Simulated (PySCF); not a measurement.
H4Si, charge -1, doublet, at the geometry of the source list (a state made from the parent by changing its charge; the spin is typed, not shown lowest) (in this run its highest filled SCF level lies above zero, so its values depend strongly on the basis, on diffuse functions most of all). Base run: PBE0/cc-pVDZ (PySCF).

Input for PySCF:
```python
from pyscf import gto, scf, dft

mol = gto.M(
    atom='''
Si    0.00000000   -0.00000000   -0.00000000
H    -0.16690000    1.20690000   -0.80490000
H    -0.73390000    0.14590000    1.25400000
H     1.41760000   -0.20200000    0.28630000
H    -0.51680000   -1.15090000   -0.73540000
''',
    basis='cc-pvdz',
    charge=-1,
    spin=1,
    verbose=4,
)

mf = dft.UKS(mol)
mf.xc = 'pbe0'
mf.kernel()
mf.analyze()
```

The base run was repeated with changes; each row names its change, and settings that it needs were set with it.

```
change                                                           ΔE vs base (eV)  <S^2>  SCF cycles
---------------------------------------------------------------  ---------------  -----  ----------
base                                                                        0.00  0.753          17
charge = 0; multiplicity = 1                                               -3.40  0.000           6
charge = 1; multiplicity = 2                                                9.09  0.760          17
reference = restricted open-shell                                           0.02  0.750          13
charge = -1; multiplicity = 4                                               7.98  3.763          32
charge = 0; multiplicity = 3                                                5.54  2.014          29
charge = -1; multiplicity = 6                                              15.46  8.755          31
charge = 1; multiplicity = 2; reference = restricted open-shell              ___  0.750          40
charge = -2; multiplicity = 1                                               9.63  0.000          17
```

What belongs in the gaps?


- charge = 1; multiplicity = 2; reference = restricted open-shell, ΔE vs base (eV): 9.15

Open shells are given as the SCF converged; they aren't shown to be the lowest states, and a large step between rows can be another state.

All states are at the same geometry, so the differences are vertical. Another spin state of an ion may lie lower. Anions depend strongly on diffuse functions, and one that lies above the neutral species isn't bound at this level. A row whose <S^2> is well above S(S+1) is a mixture of spin states.
